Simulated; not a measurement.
Born–Oppenheimer molecular dynamics of BH$_{3}$O (5 atoms, charge 0, multiplicity 1). It starts from a relaxed structure.

The calculation used RKS CAM-B3LYP/def2-SVP.

| Quantity | Value |
| --- | --- |
| ensemble | NVE (velocity Verlet) |
| time step | 2 fs |
| steps asked | 40 |
| starting velocities drawn for | 100 K |
| seed | 235198 |

Frames 4 fs apart, positions in Å.

Velocities at 20.0 fs (Å/ps):

```
B 0.28 -0.30 2.38
O -0.10 0.52 -0.62
H -2.37 -5.60 -7.77
H 1.94 -1.73 -10.30
H -0.88 2.31 2.26
```

```xyz
5
Properties=species:S:1:pos:R:3 time_fs=20.0 energy_less_start_eV=0.028 T=40
B -0.018 -0.024 -0.001
O -0.003 -0.110 1.361
H -0.884 -0.170 1.750
H 1.071 0.070 -0.589
H -1.059 -0.034 -0.606
5
Properties=species:S:1:pos:R:3 time_fs=24.0 energy_less_start_eV=0.010 T=76
B -0.012 -0.025 0.011
O -0.003 -0.108 1.354
H -0.893 -0.192 1.719
H 1.032 0.058 -0.591
H -1.069 -0.026 -0.598
5
Properties=species:S:1:pos:R:3 time_fs=28.0 energy_less_start_eV=0.030 T=31
B -0.011 -0.025 0.021
O -0.003 -0.106 1.346
H -0.893 -0.208 1.699
H 1.005 0.045 -0.562
H -1.067 -0.021 -0.576
5
Properties=species:S:1:pos:R:3 time_fs=32.0 energy_less_start_eV=0.030 T=33
B -0.018 -0.025 0.022
O -0.002 -0.105 1.343
H -0.891 -0.214 1.705
H 1.073 0.043 -0.558
H -1.068 -0.022 -0.558
5
Properties=species:S:1:pos:R:3 time_fs=36.0 energy_less_start_eV=0.010 T=77
B -0.017 -0.024 0.010
O -0.002 -0.106 1.348
H -0.879 -0.206 1.734
H 1.070 0.043 -0.517
H -1.091 -0.026 -0.575
5
Properties=species:S:1:pos:R:3 time_fs=40.0 energy_less_start_eV=0.024 T=46
B -0.018 -0.022 -0.003
O -0.002 -0.109 1.355
H -0.869 -0.188 1.771
H 1.048 0.050 -0.494
H -1.074 -0.031 -0.600
5
Properties=species:S:1:pos:R:3 time_fs=44.0 energy_less_start_eV=0.026 T=43
B -0.025 -0.023 0.000
O -0.002 -0.111 1.356
H -0.859 -0.164 1.793
H 1.087 0.067 -0.533
H -1.042 -0.035 -0.634
5
Properties=species:S:1:pos:R:3 time_fs=48.0 energy_less_start_eV=0.019 T=54
B -0.021 -0.024 0.011
O -0.002 -0.112 1.351
H -0.858 -0.144 1.795
H 1.050 0.077 -0.545
H -1.042 -0.037 -0.669
5
Properties=species:S:1:pos:R:3 time_fs=52.0 energy_less_start_eV=0.029 T=34
B -0.018 -0.024 0.018
O -0.002 -0.112 1.346
H -0.864 -0.134 1.775
H 1.013 0.080 -0.539
H -1.032 -0.040 -0.646
5
Properties=species:S:1:pos:R:3 time_fs=56.0 energy_less_start_eV=0.018 T=63
B -0.020 -0.024 0.018
O -0.002 -0.112 1.345
H -0.881 -0.138 1.746
H 1.066 0.082 -0.554
H -1.047 -0.042 -0.591
5
Properties=species:S:1:pos:R:3 time_fs=60.0 energy_less_start_eV=0.016 T=63
B -0.013 -0.023 0.009
O -0.002 -0.111 1.350
H -0.892 -0.154 1.717
H 1.065 0.071 -0.533
H -1.106 -0.042 -0.558
5
Properties=species:S:1:pos:R:3 time_fs=64.0 energy_less_start_eV=0.032 T=26
B -0.011 -0.022 0.001
O -0.002 -0.109 1.354
H -0.900 -0.179 1.704
H 1.042 0.055 -0.522
H -1.102 -0.036 -0.536
```

Of the whole run (80 fs, mean temperature of the second half 49 K): The conserved energy stayed within 0.9 meV per atom of its start (net change 0.8 meV per atom), so the integration is sound. Over the second half the temperature averaged 0.49 of the 100 K drawn at the start: a run that starts near a minimum puts about half its kinetic energy into the potential. A step of 2 fs is long for free X–H stretches (periods near 10 fs) and can bias their spread and the temperature. A run of 0.08 ps of so small a system gives no equilibrium averages.

Run time: 26 s on 1 thread of Arm Neoverse V2, on a shared host, peak memory 0.081 GiB.
